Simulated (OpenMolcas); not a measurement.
# A workflow on singlet [SiH3]+

We compute a single-point energy (HF/6-31G), then the energy (FCI/6-31G) of singlet [SiH3]+. 

The calculation is run with OpenMolcas 26.06.

1 further run of the same task is left out (set aside as unsound or not needed).

### 1 The structure to begin with

[SiH3]+ has 4 atoms, charge +1, and is taken as a singlet. SMILES of the parent species: `[SiH3]`. The coordinates come from a PBE0-D4/def2-TZVP relaxation. That shape belongs to the parent species and isn't relaxed for this state.

Bond lengths: Si1–H2 1.486 Å, Si1–H3 1.486 Å, Si1–H4 1.486 Å. Angles: H2–Si1–H3 111.2°, H2–Si1–H4 111.2°, H3–Si1–H4 111.2°.

### 2 A single-point energy at HF/6-31G (run 1)

File mol.xyz:

```xyz
4

Si     0.293780    -0.026900    -0.164030
H      0.559150     0.665300     1.123900
H     -0.224040    -1.401650     0.060130
H     -0.628890     0.763250    -1.019990
```

File step1.input:

```
>>> EXPORT MOLCAS_PRINT=2
&gateway
baslib = $CurrDir
coord = mol.xyz
basis = 6-31G
group = NoSym
&seward
&scf
charge = 1
prorbitals = 1 1
```

The basis set 6-31G is read from a file made from the Basis Set Exchange's data (not shown).

On the command line:

```bash
$ export MOLCAS_MEM=1860
$ pymolcas step1.input > step1.log
```

The log of the run, shortened:

```text
--- Start Module: gateway ---
[...]
--- Stop Module: gateway /rc=_RC_ALL_IS_WELL_ ---
--- Start Module: seward ---
[...]
      Basis functions           19
--- Stop Module: seward /rc=_RC_ALL_IS_WELL_ ---
--- Start Module: scf ---
[...]
       Convergence after  10 Iterations
[...]
::    Total SCF energy                               -290.2564044866
[...]
      Total spin, S                                     0.0000000000
[...]
      Total electronic charge=   16.000000
      Total            charge=    1.000000
[...]
      Dipole Moment (debye):
      Origin of the operator (angstrom)=    0.2556   -0.0234   -0.1427
                   X=  9.8290E-01               Y= -9.0000E-02               Z= -5.4881E-01           Total=  1.1293E+00
      Center of Charge (angstrom)
[...]
--- Stop Module: scf /rc=_RC_ALL_IS_WELL_ ---
[...]
```

Run time: 1.4 s. Hardware: 1 thread of Arm Neoverse V2, shared host; peak memory 0.37 GiB.

### 3 A single-point energy at FCI/6-31G (run 2)

mol.xyz is that of step 2.

File step2.inp:

```
>>> EXPORT MOLCAS_PRINT=2

&GATEWAY
 BasLib
 $CurrDir
 Coord
 mol.xyz
 Basis
 6-31G
 Group
 NoSym

&SEWARD

&RASSCF
 FileOrb
 $CurrDir/step1.ScfOrb
 Spin
 1
 Nactel
 6 0 0
 Inactive
 5
 Ras2
 14
 CIRoot
 3 3 1
 OrbListing
 Nothing
 OrbAppear
 Compact
 CIOnly
```

The basis set 6-31G is read from a file made from the Basis Set Exchange's data (not shown).

On the command line:

```bash
$ export MOLCAS_MEM=1860
$ pymolcas step2.inp > step2.log
```

The log of the run, shortened:

```text
--- Start Module: gateway ---
[...]
--- Stop Module: gateway /rc=_RC_ALL_IS_WELL_ ---
--- Start Module: seward ---
[...]
      Basis functions           19
--- Stop Module: seward /rc=_RC_ALL_IS_WELL_ ---
--- Start Module: rasscf ---
[...]
      Number of active orbitals                 14
[...]
      Spin quantum number                      0.0
[...]
      Active orbitals                           14
[...]
      Number of CSFs                         41405
[...]
      Number of root(s) required                 3
[...]
      printout of CI-coefficients larger than  0.05 for root  1
      energy=    -290.326880
      conf/sym  11111111111111     Coeff  Weight
             1  22200000000000   0.97152 0.94384
            10  02220000000000  -0.05502 0.00303
[...]
      Natural orbitals and occupation numbers for root  1
      sym 1:   1.969913   1.958579   1.958579   0.008360   0.025733   0.025732   0.043205   0.002215   0.003040   0.003040
               0.000045   0.000318   0.000621   0.000621
      Natural orbitals and occupation numbers for root  2
      sym 1:   1.959125   1.931163   0.921892   1.087624   0.012892   0.031022   0.043688   0.002419   0.003085   0.001830
               0.003719   0.000509   0.000353   0.000678
      Natural orbitals and occupation numbers for root  3
      sym 1:   1.966719   0.974676   1.932002   1.024410   0.026642   0.012777   0.050102   0.002291   0.002058   0.002972
               0.003863   0.000405   0.000596   0.000488
[...]
::    RASSCF root number  1 Total energy:   -290.32687970
::    RASSCF root number  2 Total energy:   -290.16212151
::    RASSCF root number  3 Total energy:   -290.16211981
[...]
      Total electronic charge=   16.000000
      Total            charge=    1.000000
[...]
      Dipole Moment (debye):
      Origin of the operator (angstrom)=    0.2556   -0.0234   -0.1427
                   X= -1.1202E+00               Y= -2.6267E-01               Z= -5.9408E-01           Total=  1.2949E+00
      Center of Charge (angstrom)
[...]
--- Stop Module: rasscf /rc=_RC_ALL_IS_WELL_ ---
[...]
```

It took 3.3 s on 1 thread of Arm Neoverse V2, shared host; peak memory 0.37 GiB.

The roots found:

| excited state | energy (eV) |
| --- | --- |
| 1 | 4.483 |
| 2 | 4.483 |

### 4 Outcome

```
                                                           quantity          value
                                      run 1, HF/6-31G: total energy  -290.25640 Eh
                                       run 1, HF/6-31G: HOMO energy      -20.56 eV
                                       run 1, HF/6-31G: LUMO energy       -7.82 eV
                                     run 1, HF/6-31G: HOMO–LUMO gap       12.74 eV
                                     run 2, FCI/6-31G: total energy  -290.32688 Eh
run 2, FCI/6-31G: lowest excitation energy within this active space        4.48 eV
```

What this shows: Mulliken charges (run 2, FCI/6-31G) run from -0.01 on H2 to +1.02 on Si1; they depend strongly on the basis.
